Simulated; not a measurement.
Input for the program: U-PBE/cc-pV(T+d)Z on Cl2, a point of a bond scan (R = 2.215 Å). Files ending in .json are basis or fitting sets from the Basis Set Exchange.

Input:
```yaml
crystal:
  periodic: [false, false, false]
  atoms:
    - {symbol: Cl, position_ang: [-0.00000000, -0.00000000, -1.00673096]}
    - {symbol: Cl, position_ang: [0.00000000, 0.00000000, 1.20807715]}
basis:
  gaussian:
    orbitals: cc-pV_T+d_Z.json
hamiltonian:
  xc: {name: PBE}
magnetization: {spin_polarized: true, initial_magnetization: 0}
```

The head of its log:

```
WARN dft: RAYON_NUM_THREADS=1 ignored (pool sized by the plan → 1); use --threads N
Functional definition: PBE
integrals: 0.02 GiB planned
634 factors; their error is unknown
mean field: 0.19 GiB planned
mean field evaluation 1: about -25035.0181 eV, gradient 5.8e0 eV
mean field evaluation 2: about -25035.1174 eV, gradient 2.8e0 eV
```

**Question.** Give the final energy of this run.

**Answer.** -920.0244 hartree.
